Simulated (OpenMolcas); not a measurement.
**C2H6O (ethanol): a chain of runs**

We compute the energy (HF/ANO-S-MB), then a single-point energy (CASSCF(2,2)/ANO-S-VDZP), then the energy (CASPT2(2,2)/ANO-S-VDZP) of C2H6O (ethanol). 

Program for the calculation: OpenMolcas 26.06.

## 1. The structure to begin with

C2H6O has 9 atoms, charge 0, and is taken as a singlet. SMILES: `CCO`. Geometry: relaxed at PBE0-D4/def2-TZVP. This is one conformer, not always the lowest.

Bond lengths: C1–C2 1.513 Å, C2–O3 1.413 Å, C1–H4 1.093 Å, C1–H5 1.092 Å, C1–H6 1.095 Å, C2–H7 1.093 Å, C2–H8 1.099 Å, O3–H9 0.961 Å. Some angles: C1–C2–O3 112.9°, C1–C2–H7 110.3°, C1–C2–H8 110.2°, O3–C2–H7 105.5°, O3–C2–H8 110.8°, C2–C1–H4 110.8°, C2–C1–H5 110.6°, C2–C1–H6 111.1°, C2–O3–H9 108.2°, H7–C2–H8 107.0°.

## 2. A single-point energy at HF/ANO-S-MB (run 1)

File struct.xyz:

```xyz
9

C     -0.536400     0.571600    -0.468400
C      0.307400    -0.600000    -0.015300
O      1.205500    -0.261400     1.021600
H     -1.182000     0.285400    -1.302900
H      0.097600     1.400900    -0.789000
H     -1.181600     0.928100     0.340800
H      0.932300    -0.956600    -0.837500
H     -0.337800    -1.437600     0.285600
H      0.695000     0.069600     1.765000
```

File step1.input:

```
>>> EXPORT MOLCAS_PRINT=2

&GATEWAY
 Coord=struct.xyz
 Basis=ANO-S-MB
 Group=NoSym

&SEWARD

&SCF
 PrOrbitals=1 1
```

Started as:

```bash
$ export MOLCAS_MEM=1860
$ pymolcas step1.input > step1.log
```

Output:

```text
--- Start Module: gateway ---
[...]
--- Stop Module: gateway /rc=_RC_ALL_IS_WELL_ ---
--- Start Module: seward ---
[...]
      Basis functions           21
--- Stop Module: seward /rc=_RC_ALL_IS_WELL_ ---
--- Start Module: scf ---
[...]
       Convergence after   9 Iterations
[...]
::    Total SCF energy                               -153.7846626537
[...]
      Total spin, S                                     0.0000000000
[...]
      Total electronic charge=   26.000000
      Total            charge=   -0.000000
[...]
      Dipole Moment (debye):
      Origin of the operator (angstrom)=    0.3377   -0.0919    0.2171
                   X= -1.7025E+00               Y=  2.7880E-01               Z=  2.3951E-01           Total=  1.7417E+00
      Quadrupole Moment (debye*angstrom):
[...]
--- Stop Module: scf /rc=_RC_ALL_IS_WELL_ ---
[...]
```

Run time: 1.5 s. Hardware: 1 thread of Arm Neoverse V2, shared host; peak memory 0.37 GiB.

## 3. A single-point energy at CASSCF(2,2)/ANO-S-VDZP (RICD fitting) (run 2)

struct.xyz is that of step 2.

File step2.input:

```
* C2H6O CASSCF

&GATEWAY
  Coord
  struct.xyz
  Basis
  ANO-S-MB
  Group
  NoSym

&SEWARD

&RASSCF
  FileOrb
  $CurrDir/step1.ScfOrb
  Spin
  1
  Nactel
  2 0 0
  Inactive
  12
  Ras2
  2
  OrbListing
  Nothing
>>> COPY $Project.RunFile RUNFIL1
>>> COPY $Project.RasOrb INPORB

&GATEWAY
  Coord
  struct.xyz
  Basis
  ANO-S-VDZP
  Group
  NoSym
  RICD

&SEWARD
>>> COPY $Project.RunFile RUNFIL2

&EXPBAS

&RASSCF
  FileOrb
  $Project.ExpOrb
  Spin
  1
  Nactel
  2 0 0
  Inactive
  12
  Ras2
  2
  OrbListing
  Nothing
```

Started as:

```bash
$ export MOLCAS_MEM=1860
$ pymolcas step2.input > step2.log
```

Output:

```text
--- Start Module: gateway ---
[...]
--- Stop Module: gateway /rc=_RC_ALL_IS_WELL_ ---
[...]
      Basis functions           21
[...]
      Number of active orbitals                  2
[...]
      Spin quantum number                      0.0
[...]
      Active orbitals                            2
[...]
      Number of CSFs                             3
[...]
      Number of root(s) required                 1
[...]
      Convergence after 20 iterations
[...]
      printout of CI-coefficients larger than  0.05 for root  1
      energy=    -153.802719
      conf/sym  11     Coeff  Weight
             1  20   0.99433 0.98870
             3  02  -0.10630 0.01130
      Natural orbitals and occupation numbers for root  1
      sym 1:   1.977402   0.022598
      ************************************************************************************************************************
      *                                                    Final results                                                     *
[...]
::    RASSCF root number  1 Total energy:   -153.80271864
[...]
      Basis functions           72
[...]
--- Start Module: expbas ---
[...]
--- Stop Module: expbas /rc=_RC_ALL_IS_WELL_ ---
--- Start Module: rasscf ---
[...]
      Convergence after 15 iterations
[...]
      Natural orbitals and occupation numbers for root  1
      sym 1:   1.978722   0.021278
      ************************************************************************************************************************
      *                                                    Final results                                                     *
[...]
::    RASSCF root number  1 Total energy:   -154.14175302
[...]
      Total electronic charge=   26.000000
      Total            charge=   -0.000000
[...]
      Dipole Moment (debye):
      Origin of the operator (angstrom)=    0.3377   -0.0919    0.2171
                   X= -1.8688E+00               Y=  2.3173E-01               Z= -6.7529E-02           Total=  1.8843E+00
      Quadrupole Moment (debye*angstrom):
[...]
--- Stop Module: rasscf /rc=_RC_ALL_IS_WELL_ ---
[...]
```

Wall time 4.8 s (1 thread of Arm Neoverse V2, shared host); peak memory 0.37 GiB.

## 4. A single-point energy at CASPT2(2,2)/ANO-S-VDZP (RICD fitting, ipea shift 0.25 Eh, pt2 variant SS) (run 3)

struct.xyz is that of step 3.

File step3.input:

```
* C2H6O CASPT2
>>> EXPORT MOLCAS_PRINT=2
&GATEWAY
COORD = struct.xyz
BASIS = ANO-S-VDZP
GROUP = NoSym
RICD
&SEWARD
&RASSCF
FILEORB = $CurrDir/step2.RasOrb
SPIN = 1
NACTEL = 2 0 0
INACTIVE = 12
RAS2 = 2
ORBLISTING = Nothing
&CASPT2
IMAGINARY = 0.2
```

Started as:

```bash
$ export MOLCAS_MEM=1860
$ pymolcas step3.input > step3.log
```

Output:

```text
--- Start Module: gateway ---
[...]
--- Stop Module: gateway /rc=_RC_ALL_IS_WELL_ ---
[...]
      Basis functions           72
[...]
--- Start Module: rasscf ---
[...]
      Number of active orbitals                  2
[...]
      Spin quantum number                      0.0
[...]
      Active orbitals                            2
[...]
      Number of CSFs                             3
[...]
      Number of root(s) required                 1
[...]
      Convergence after  4 iterations
[...]
      printout of CI-coefficients larger than  0.05 for root  1
      energy=    -154.141753
      conf/sym  11     Coeff  Weight
             1  20   0.99467 0.98936
             3  02  -0.10315 0.01064
      Natural orbitals and occupation numbers for root  1
      sym 1:   1.978721   0.021279
      ************************************************************************************************************************
      *                                                    Final results                                                     *
[...]
::    RASSCF root number  1 Total energy:   -154.14175302
[...]
      Total electronic charge=   26.000000
      Total            charge=   -0.000000
[...]
      Dipole Moment (debye):
      Origin of the operator (angstrom)=    0.3377   -0.0919    0.2171
                   X= -1.8688E+00               Y=  2.3173E-01               Z= -6.7520E-02           Total=  1.8843E+00
      Quadrupole Moment (debye*angstrom):
[...]
--- Stop Module: rasscf /rc=_RC_ALL_IS_WELL_ ---
--- Start Module: caspt2 ---
[...]
      E2 (Variational):          -0.4561835600
      Total energy:            -154.5979365836
[...]
      Reference weight:           0.87585
[...]
::    CASPT2 Root  1     Total energy:   -154.59793658
[...]
--- Stop Module: caspt2 /rc=_RC_ALL_IS_WELL_ ---
[...]
```

It took 2.6 s on 1 thread of Arm Neoverse V2, shared host; peak memory 0.083 GiB.

## 5. Summary of results

| quantity | value |
| --- | --- |
| run 1, HF/ANO-S-MB: total energy | -153.78466 Eh |
| run 1, HF/ANO-S-MB: dipole moment | 1.74 D |
| run 1, HF/ANO-S-MB: HOMO energy | -13.65 eV |
| run 1, HF/ANO-S-MB: LUMO energy | 9.54 eV |
| run 1, HF/ANO-S-MB: HOMO–LUMO gap | 23.18 eV |
| run 2, CASSCF(2,2)/ANO-S-VDZP: total energy | -154.14175 Eh |
| run 2, CASSCF(2,2)/ANO-S-VDZP: dipole moment (CASSCF density) | 1.88 D |
| run 3, CASPT2(2,2)/ANO-S-VDZP: total energy | -154.59794 Eh |
| run 3, CASPT2(2,2)/ANO-S-VDZP: dipole moment (CASSCF density) | 1.88 D |

Mulliken charges (run 1, HF/ANO-S-MB) run from -0.68 on C1 to +0.36 on H9; they depend strongly on the basis.
